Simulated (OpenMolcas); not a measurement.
# BClO (boron chloride oxide), step by step, part 2 of 2

OpenMolcas 26.06. The steps go on from the part before.

## 5. The energy at SC-NEVPT2(6,6)/STO-3G (run 4)

geom.xyz reads:

```xyz
3

O      1.953877     1.160789     1.201454
B      1.047397     0.621209     0.643934
Cl    -1.132640    -0.672810    -0.696460
```

step4.input reads:

```
&GATEWAY
 BASLIB = $CurrDir
 COORD = geom.xyz
 BASIS = STO-3G
 GROUP = NoSym

&SEWARD

&RASSCF
 FILEORB = $CurrDir/step2.RasOrb
 SPIN = 1
 NACTEL = 6 0 0
 INACTIVE = 12
 RAS2 = 6
 ORBLISTING = Nothing
 ORBAPPEAR = Compact

&CASPT2
 SC-NEVPT2
 FROZEN = 7
```

The basis set STO-3G is read from a file made from the Basis Set Exchange's data (not shown).

Started as:

```bash
$ export MOLCAS_MEM=1860
$ pymolcas step4.input > step4.log
```

Standard output, shortened:

```text
--- Start Module: gateway ---
[...]
--- Stop Module: gateway /rc=_RC_ALL_IS_WELL_ ---
[...]
      Basis functions           19
[...]
--- Start Module: rasscf ---
[...]
      Number of active orbitals                  6
[...]
      Spin quantum number                      0.0
[...]
      Active orbitals                            6
[...]
      Number of CSFs                           175
[...]
      Number of root(s) required                 1
[...]
      Convergence after  4 iterations
[...]
      printout of CI-coefficients larger than  0.05 for root  1
      energy=    -552.818510
      conf/sym  111111     Coeff  Weight
             1  222000  -0.84821 0.71946
            11  220200   0.44168 0.19508
            18  2udud0   0.09764 0.00953
            26  u2du0d  -0.09764 0.00953
            31  202020   0.11426 0.01306
            39  ud20ud  -0.10138 0.01028
[...]
      Natural orbitals and occupation numbers for root  1
      sym 1:   1.924105   1.924105   1.559737   0.440189   0.075932   0.075932
      ************************************************************************************************************************
      *                                                    Final results                                                     *
[...]
::    RASSCF root number  1 Total energy:   -552.81850985
[...]
      Total electronic charge=   30.000000
      Total            charge=   -0.000000
[...]
      Dipole Moment (debye):
      Origin of the operator (angstrom)=    0.0512    0.0303    0.0315
                   X= -3.0976E-01               Y= -1.8538E-01               Z= -1.9062E-01           Total=  4.0823E-01
      Quadrupole Moment (debye*angstrom):
[...]
--- Stop Module: rasscf /rc=_RC_ALL_IS_WELL_ ---
--- Start Module: caspt2 ---
[...]
 ###    WARNING: User changed nr of frozen orbitals.                         ###
 ###############################################################################
[...]
      E2 (Variational):          -0.0336212426
[...]
      E2 (Variational):          -0.0333220357
      Total energy:            -552.8518318905
[...]
      Reference weight:           0.98661
[...]
::    SC-NEVPT2 Root  1     Total energy:   -552.85183189
[...]
--- Stop Module: caspt2 /rc=_RC_ALL_IS_WELL_ ---
[...]
```

Run time: 1.5 s. Hardware: 1 thread of Arm Neoverse V2, shared host; peak memory 0.37 GiB.

## 6. What came out

The summary covers parts 1 to 2.

```
                                                    quantity                value
                             run 1, UHF/STO-3G: total energy        -552.72369 Eh
                            run 1, UHF/STO-3G: dipole moment               1.24 D
                              run 1, UHF/STO-3G: HOMO energy            -11.03 eV
                              run 1, UHF/STO-3G: LUMO energy              1.58 eV
                            run 1, UHF/STO-3G: HOMO–LUMO gap             12.60 eV
                                     run 1, UHF/STO-3G: ⟨S²⟩                1.066
                     run 2, CASSCF(6,6)/STO-3G: total energy        -552.81851 Eh
   run 2, CASSCF(6,6)/STO-3G: dipole moment (CASSCF density)               0.41 D
                  run 4, SC-NEVPT2(6,6)/STO-3G: total energy        -552.85183 Eh
run 4, SC-NEVPT2(6,6)/STO-3G: dipole moment (CASSCF density)               0.41 D
                                   run 3, CASPT2(6,6)/STO-3G  no result (crashed)
```

**Reading.** ⟨S²⟩ (run 1, UHF/STO-3G) is 1.07 where a pure singlet has 0.00: the reference is spin-contaminated. 1 of the 4 runs did not end normally.
